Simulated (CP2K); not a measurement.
# C3H5F (SMILES C/C=C\F) at PM6

Aim: the vertical ionisation energy of C3H5F at PM6, from 2 runs. 

Program for the calculation: CP2K 2026.2.

5 further runs of the same task are left out: 1 that didn't finish, 4 set aside as unsound or not needed.

### Step 1. The molecule

The species is C3H5F (9 atoms), meant as a singlet with charge 0. As SMILES, `C/C=C\F`. The coordinates come from a PBE0-D4/def2-TZVP relaxation.

Bond lengths: C1–C2 1.489 Å, C2–C3 1.320 Å, C3–F4 1.342 Å, C1–H5 1.094 Å, C1–H6 1.094 Å, C1–H7 1.090 Å, C2–H8 1.085 Å, C3–H9 1.083 Å. Some angles: C1–C2–C3 125.7°, C2–C3–F4 122.5°, C1–C2–H8 118.7°, C3–C2–H8 115.6°, C2–C1–H5 110.9°, C2–C1–H6 110.9°, C2–C1–H7 111.5°, C2–C3–H9 125.4°, F4–C3–H9 112.1°, H5–C1–H6 106.9°.

### Step 2. A single-point energy at PM6

job.inp

```
&global
   project job
   run_type ENERGY
   print_level MEDIUM
&end global

&force_eval
   method Quickstep
   &dft
      ! Quickstep
      &qs
         method PM6
         eps_default 1.0E-10
         &se
            &coulomb
               cutoff [angstrom] 50
               rc_range [angstrom] 0
            &end coulomb
            &exchange
               cutoff [angstrom] 50
               rc_range [angstrom] 0
            &end exchange
         &end se
      &end qs
      ! cluster boundary conditions
      &poisson
         periodic NONE
         poisson_solver ANALYTIC
      &end poisson
      ! self-consistent field
      &scf
         scf_guess ATOMIC
         eps_scf 1.0E-07
         max_scf 100
         &diagonalization
            algorithm STANDARD
         &end diagonalization
         &mixing
            method DIRECT_P_MIXING
            alpha 0.4
         &end mixing
      &end scf
      ! extra output
      &print
         &moments
            periodic F
            reference COM
            max_moment 1
         &end moments
         &mo ON
            energies T
            occupation_numbers T
            ndigits 6
            &each
               qs_scf 0
            &end each
            add_last NUMERIC
         &end mo
         &hirshfeld OFF
         &end hirshfeld
      &end print
   &end dft
   ! structure
   &subsys
      &cell
         abc 13.2 12.7 13.7
         periodic NONE
      &end cell
      &coord
         UNIT bohr
         C     -0.7462528     1.1328908    -1.6854467
         C     -0.7362373    -0.5907284     0.5376271
         C      1.2479751    -1.1361033     1.9477407
         F      3.5439924    -0.1570362     1.5032771
         H     -1.3634374     0.1353044    -3.3875231
         H     -2.0637699     2.6994738    -1.3965076
         H      1.1241981     1.9182610    -2.0386365
         H     -2.4900921    -1.5011984     1.0852697
         H      1.2453295    -2.3920153     3.5642124
      &end coord
      &topology
         &center_coordinates
         &end center_coordinates
      &end topology
   &end subsys
&end force_eval
```

Command:

```
$ OMP_NUM_THREADS=1 cp2k.psmp -i job.inp -o job.out
```

What it wrote, shortened:

```text
CP2K| version string:                                       CP2K version 2026.2
[...]
 GLOBAL| Method name                                                        CP2K
[...]
 GLOBAL| Run type                                                         ENERGY
[...]
                             - Atoms:                                          9
[...]
                             - Spherical basis functions:                     21
[...]
 Number of electrons:                                                         24
[...]
     1 P_Mix/Diag. 0.40E+00    0.0     0.77199564       -27.3515454865 -2.74E+01
[...]
    20 DIIS/Diag.  0.14E-06    0.0     0.00000010       -33.2984130233 -1.71E-13
  *** SCF run converged in    20 steps ***
  Core-core repulsion energy [eV]:                           1530.43447280273290
  Core Hamiltonian energy [eV]:                             -1480.78432120081743
  Two-electron integral energy [eV]:                        -1911.49210038785304
  Electronic energy [eV]:                                   -2436.53037139474372
  Total energy [eV]:                                         -906.09589859201094
  Atomic reference energy [eV]:                               904.34451732355808
  Heat of formation [kcal/mol]:                               -40.38781471296848
[...]
 SE_DIPOLE| Moment [Debye]          1.49327910       0.31737836       0.12224063
 SE_DIPOLE| Derivative [a.u.]       0.00000000       0.00000000       0.00000000
 ENERGY| Total FORCE_EVAL ( QS ) energy [hartree]            -33.298413023330923
[...]
```

Wall time 0.86 s (1 thread of AMD EPYC 9R45 (Zen 5), shared host); peak memory 0.19 GiB.

### Step 3. The doublet cation at the same level

run.inp

```
&FORCE_EVAL
    METHOD QUICKSTEP
    &DFT
        CHARGE 1
        MULTIPLICITY 2
        UKS T
        ! Quickstep
        &QS
            METHOD PM6
            EPS_DEFAULT 1.0E-10
            &SE
                &COULOMB
                    CUTOFF [angstrom] 50
                    RC_RANGE [angstrom] 0
                &END
                &EXCHANGE
                    CUTOFF [angstrom] 50
                    RC_RANGE [angstrom] 0
                &END
            &END
        &END
        ! cluster boundary conditions
        &POISSON
            PERIODIC NONE
            POISSON_SOLVER ANALYTIC
        &END
        &SCF
            SCF_GUESS ATOMIC
            EPS_SCF 1.0E-07
            MAX_SCF 30
            &OT
                MINIMIZER DIIS
                PRECONDITIONER FULL_ALL
            &END
            &OUTER_SCF
                EPS_SCF 1.0E-07
                MAX_SCF 5
            &END
        &END
        &PRINT
            &MOMENTS
                PERIODIC F
                REFERENCE COM
                MAX_MOMENT 1
            &END
            &MO_CUBES
                NLUMO 1
                NHOMO -1
                WRITE_CUBE F
            &END
            &HIRSHFELD OFF
            &END
        &END
    &END
    &SUBSYS
        &CELL
            ABC 13.2 12.7 13.7
            PERIODIC NONE
        &END
        &COORD
            UNIT bohr
            C     -0.7462528     1.1328908    -1.6854467
            C     -0.7362373    -0.5907284     0.5376271
            C      1.2479751    -1.1361033     1.9477407
            F      3.5439924    -0.1570362     1.5032771
            H     -1.3634374     0.1353044    -3.3875231
            H     -2.0637699     2.6994738    -1.3965076
            H      1.1241981     1.9182610    -2.0386365
            H     -2.4900921    -1.5011984     1.0852697
            H      1.2453295    -2.3920153     3.5642124
        &END
        &TOPOLOGY
            &CENTER_COORDINATES
            &END
        &END
    &END
&END
&GLOBAL
    PROJECT run
    RUN_TYPE ENERGY
    PRINT_LEVEL MEDIUM
&END
```

Command:

```
$ OMP_NUM_THREADS=1 cp2k.psmp -i run.inp -o run.out
```

What it wrote, shortened:

```text
CP2K| version string:                                       CP2K version 2026.2
[...]
 GLOBAL| Method name                                                        CP2K
[...]
 GLOBAL| Run type                                                         ENERGY
[...]
                             - Atoms:                                          9
[...]
                             - Spherical basis functions:                     21
[...]
 Number of electrons:                                                         12
[...]
     1 OT DIIS     0.15E+00    0.0     0.21017788       -28.1258803425 -2.81E+01
[...]
    11 OT DIIS     0.15E+00    0.0     0.00000010       -32.9346722102 -1.62E-11
  *** SCF run converged in    11 steps ***
  Core-core repulsion energy [eV]:                           1530.43447280273290
  Core Hamiltonian energy [eV]:                             -1442.35428874457148
  Two-electron integral energy [eV]:                        -1968.55638351690664
  Electronic energy [eV]:                                   -2426.63248050302491
  Total energy [eV]:                                         -896.19800770029178
  Atomic reference energy [eV]:                               904.34451732355808
  Heat of formation [kcal/mol]:                               187.86298971470745
[...]
 SE_DIPOLE| Moment [Debye]          3.18229352       1.04318188      -0.21331397
 SE_DIPOLE| Derivative [a.u.]       0.00000000       0.00000000       0.00000000
 *** WARNING in qs_scf_post_se.F:140 :: Printing of MO cube files not ***
 *** implemented for Semi-Empirical method.                           ***
 ENERGY| Total FORCE_EVAL ( QS ) energy [hartree]            -32.934672210151575
[...]
```

Run time: 1.4 s. Hardware: 1 thread of AMD EPYC 9R45 (Zen 5), shared host; peak memory 0.19 GiB.

### Step 4. Summary of results

Level: PM6.

```
                                          quantity           value
                       singlet C3H5F: total energy    -33.29841 Eh
                      singlet C3H5F: dipole moment          1.53 D
                        singlet C3H5F: HOMO energy       -10.21 eV
                  singlet C3H5F: heat of formation  -40.4 kcal/mol
                      doublet cation: total energy    -32.93467 Eh
                 doublet cation: heat of formation  187.9 kcal/mol
vertical ionisation energy (to the doublet cation)        9.898 eV
```

What this shows: The vertical ionisation energy comes to 9.90 eV (955 kJ/mol).
